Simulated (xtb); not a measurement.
xtb input (GFN2-xTB):

```bash
xtb mol.xyz --gfn 2 --sp --chrg 0 --uhf 1
```
mol.xyz:
```
12

C     -0.01039700     0.04948473     0.04581695
C      0.04562202     0.74152005     1.29268063
C     -0.01671205    -0.74121037     1.32473380
C      0.71188699     0.03234486    -1.25579947
C     -0.80282912     0.06363022    -1.21668527
H      0.72740551     1.45715498     1.72579549
H     -0.95012484    -1.21444087     1.61781362
H      0.87066798    -1.30201312     1.60781105
H      1.18804037    -0.89298083    -1.55656501
H      1.23209161     0.93132286    -1.56122286
H     -1.33361655    -0.83962603    -1.48896764
H     -1.29988894     0.98596608    -1.48914431
```

End of the output:

```
 ---------------------------------------------------------------------------
     #   Z sym  total        # sym  WBO       # sym  WBO       # sym  WBO
 ---------------------------------------------------------------------------
     1   6 C    3.930 --     2 C    1.126     3 C    0.939     5 C    0.929
                             4 C    0.921
     2   6 C    3.286 --     1 C    1.126     3 C    1.021     6 H    0.970
     3   6 C    3.939 --     2 C    1.021     7 H    0.962     8 H    0.962
                             1 C    0.939
     4   6 C    3.939 --    10 H    0.978     5 C    0.975     9 H    0.974
                             1 C    0.921
     5   6 C    3.940 --    11 H    0.978    12 H    0.976     4 C    0.975
                             1 C    0.929
     6   1 H    0.999 --     2 C    0.970
     7   1 H    0.998 --     3 C    0.962
     8   1 H    0.999 --     3 C    0.962
     9   1 H    0.999 --     4 C    0.974
    10   1 H    0.999 --     4 C    0.978
    11   1 H    0.999 --     5 C    0.978
    12   1 H    0.998 --     5 C    0.976
 ---------------------------------------------------------------------------

Topologies differ in total number of bonds
Writing topology from bond orders to xtbtopo.mol

molecular dipole:
                 x           y           z       tot (Debye)
 q only:       -0.004      -0.086      -0.189
   full:        0.148      -0.167      -0.237       0.827
molecular quadrupole (traceless):
                xx          xy          yy          xz          yz          zz
 q only:        0.177       0.231       0.058       0.138      -0.385      -0.236
  q+dip:        0.252       0.988       1.237       0.942      -0.347      -1.489
   full:        0.582       0.693       0.774       0.764      -0.567      -1.356

           -------------------------------------------------
          | TOTAL ENERGY              -14.119649908068 Eh   |
          | GRADIENT NORM               0.013904203106 Eh/α |
          | HOMO-LUMO GAP               7.271305138155 eV   |
           -------------------------------------------------

------------------------------------------------------------------------
Note: The following floating-point exceptions are signalling: IEEE_UNDERFLOW_FLAG IEEE_DENORMAL
normal termination of xtb
------------------------------------------------------------------------
 total:
 SCF:
```
